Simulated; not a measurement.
A calculation on 1T (CdI2-type) ZrTe2 returned lattice constant a 4.009 Å, lattice parameter c 7.026 Å.

Task: Which level of theory produced these numbers?
(A) PBEsol
(B) PBE0
(C) LDA
(D) PBEsol+SOC

Result: B, PBE0

The others give: PBEsol 3.872 Å, 6.593 Å; LDA 3.841 Å, 6.494 Å; PBEsol+SOC 3.872 Å, 6.594 Å.

Unless a cell is named, each level is at its own relaxed cell (LDA 27.65, PBE0 32.60, PBEsol 28.53, PBEsol+SOC 28.54 Å³/atom).

Caveats: LDA has no dispersion term either, though it tends to give short spacings of layers, chains or molecules (LDA); the cell comes from a level without a dispersion term, which matters for the spacing of layers, chains or molecules (PBEsol, PBEsol+SOC, PBE0); the relaxation could not lower the start's symmetry, so the cell can be a saddle point above a distorted one (PBEsol, LDA, PBEsol+SOC, PBE0). The program's density-functional and Hartree–Fock values are scalar-relativistic unless marked +SOC, with PAW data made under PBE.
